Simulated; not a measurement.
This script for a ladder of methods at one geometry of CH2F3N, SMILES NC(F)(F)F with the program, Python API holds a mistake.

`methods.py`:
```python
"""CH2F3N at several levels of theory."""

from pathlib import Path

import dft as az
import numpy as np

params = {
    "basis": "cc-pDZ",
}

system = (
    az.Crystal.molecule()
    .atom("N", (0.239, 0.4876, 0.7683))
    .atom("C", (0.0555, -0.4336, -0.2913))
    .atom("F", (-0.8876, 0.0134, -1.1858))
    .atom("F", (-0.2782, -1.5979, 0.201))
    .atom("F", (1.2318, -0.6019, -0.9444))
    .atom("H", (-0.7486, 0.6638, 1.1193))
    .atom("H", (0.4493, 1.4006, 0.2872))
)

calc = system.calculation().basis(gaussian=params["basis"])

print("functional    E (Ha)        dipole (D)   HOMO (eV)  LUMO (eV)")
for name in ["blyp", "pbe", "r2scan0", "b3lyp"]:
    summary = calc.functional(name).forces().orbitals().run(threads=1, backend="cpu", runs_dir="runs").report
    lines = Path(summary["orbitals_path"]).read_text().splitlines()
    field_of = lambda key: [line.split("=")[1].strip() for line in lines if line.startswith(key)]
    orbitals = [(27.211386 * float(e), s, float(n)) for e, s, n in zip(field_of("Ene="), field_of("Spin="), field_of("Occup="))]
    homo = max(e for e, _, n in orbitals if n > 0.5)
    lumo = min(e for e, _, n in orbitals if n < 0.5)
    dipole = 4.803205 * np.linalg.norm(summary["charge_distribution"]["dipole_moment_e_ang"])
    print(f"{name:10s} {summary['free_energy_ev'] / 27.211386246:14.6f} {dipole:9.3f} {homo:11.3f} {lumo:10.3f}")
```

```console
$ python methods.py
functional    E (Ha)        dipole (D)   HOMO (eV)  LUMO (eV)
Traceback (most recent call last):
  File "methods.py", line 27, in <module>
    summary = calc.functional(name).forces().orbitals().run(threads=1, backend="cpu", runs_dir="runs").report
              ~~~~~~~~~~~~~~~~~~~~~~~~~~~~~~~~~~~~~~~~~~~~~^^^^^^^^^^^^^^^^^^^^^^^^^^^^^^^^^^^^^^^^^^^
  ...
dft.GaussianBasisError: pseudopotentials/gaussian/cc-pdz.bse can't be read: No such file or directory (os error 2)
```
(Library frames cut from the traceback.)

Why does it end like this?

The fault: the library has no basis set of that name. The correction:

```diff
--- before
+++ after
@@ -8,3 +8,3 @@
 params = {
-    "basis": "cc-pDZ",
+    "basis": "cc-pVDZ",
 }
```

After the fix:

```console
$ python methods.py
functional    E (Ha)        dipole (D)   HOMO (eV)  LUMO (eV)
blyp          -393.553766     2.007      -6.799      0.525
pbe           -393.227975     2.033      -6.945      0.593
r2scan0       -393.401149     2.243      -9.149      2.030
b3lyp         -393.613775     2.137      -8.458      1.102
```

Caveats:
- Total energies depend on the basis set; only differences at equal settings carry meaning.
- The geometry is a force-field or estimated start, not a minimum of this method, and the basis set is short of its limit. A lower total doesn't mark the better method: functionals have no common bound, and MP2 and coupled cluster aren't variational.
- b3lyp holds the VWN-RPA fit, as in Gaussian; the form of ORCA and Turbomole is b3lyp5.
- Levels such as HOMO and LUMO are orbital energies: with these approximate functionals they aren't the ionisation energy and electron affinity, and their gap isn't the fundamental gap.
- It ran for 12 s on 1 thread of Arm Neoverse V2, with other jobs on the host, peak memory 0.23 GiB.
